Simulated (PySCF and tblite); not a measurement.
Results of a calculation; reference values are marked as such.
4 constitutional isomers of C₇H₈:

```json
{"isomer": "A", "SMILES": "[CH:1]1=[CH:2][C@@H:3]2[C@@H:4]3[CH2:5][C@H:6]1[C@H:7]23"}
{"isomer": "B", "SMILES": "[CH:1]1=[CH:2][C@H:3]2[CH:4]=[CH:5][C@@H:6]1[CH2:7]2"}
{"isomer": "C", "SMILES": "[CH:1]1=[CH:2][C@@H:3]2[CH:4]=[CH:5][C@@H:6]2[CH2:7]1"}
{"isomer": "D", "SMILES": "[CH2:1]=[CH:2][CH:3]1[CH:4]=[CH:5][CH:6]=[CH:7]1"}
```

Protocol: conformer search, at most 4 conformers an isomer, GFN2-xTB geometries, energies B3LYP/pcSseg-1 (IEF-PCM, chloroform) (D3(BJ) added where defined), GIAO shieldings B3LYP/pcSseg-1 (IEF-PCM, chloroform), weights at 298.15 K with GFN2-xTB thermal terms. Programs: PySCF with density fitting and tblite.

Problem. What shifts does each isomer give (ppm; of two unlike H on one atom, a is the less shielded)?

Solution. 
A: ¹H (against TMS): 6.22 (H1, 1H), 6.19 (H2, 1H), 2.91 (H7, 1H), 2.66 (H6, 1H), 2.59 (H5a, 1H), 2.10 (H3, 1H), 1.79 (H4, 1H), 0.51 (H5b, 1H). ¹³C (against TMS): 144.8 (C1), 134.4 (C2), 48.0 (C7), 46.2 (C6), 33.0 (C3), 32.4 (C5), 19.7 (C4).

B: ¹H (against TMS): 7.21 (H1/H2/H4/H5, 4H), 3.53 (H3/H6, 2H), 2.16 (H7, 2H). ¹³C (against TMS): 155.6 (C1/C2/C4/C5), 84.1 (C7), 55.4 (C3/C6).

C: ¹H (against TMS): 6.76 (H4, 1H), 6.44 (H5, 1H), 6.10 (H2, 1H), 5.74 (H1, 1H), 3.75 (H3, 1H), 3.27 (H6, 1H), 2.58 (H7a, 1H), 2.32 (H7b, 1H). ¹³C (against TMS): 156.5 (C4), 150.4 (C5), 141.6 (C2), 139.7 (C1), 60.6 (C3), 48.2 (C6), 38.2 (C7).

D: ¹H (against TMS): 6.73 (H5/H6, 2H), 6.63 (H4/H7, 2H), 5.58 (H1a, 1H), 5.50 (H2, 1H), 5.33 (H1b, 1H), 3.81 (H3, 1H). ¹³C (against TMS): 149.3 (C4/C7), 145.6 (C2), 141.0 (C5/C6), 122.2 (C1), 65.8 (C3).

Shifts are unscaled: against experiment ¹³C can be off by 15 ppm or more and ¹H by 0.8 ppm.

The run behind this (15 atoms in its input) took 4.2 min of wall time on one thread of Arm Neoverse V2, with a peak memory of 1 GiB. The host was shared, so the time is rough.
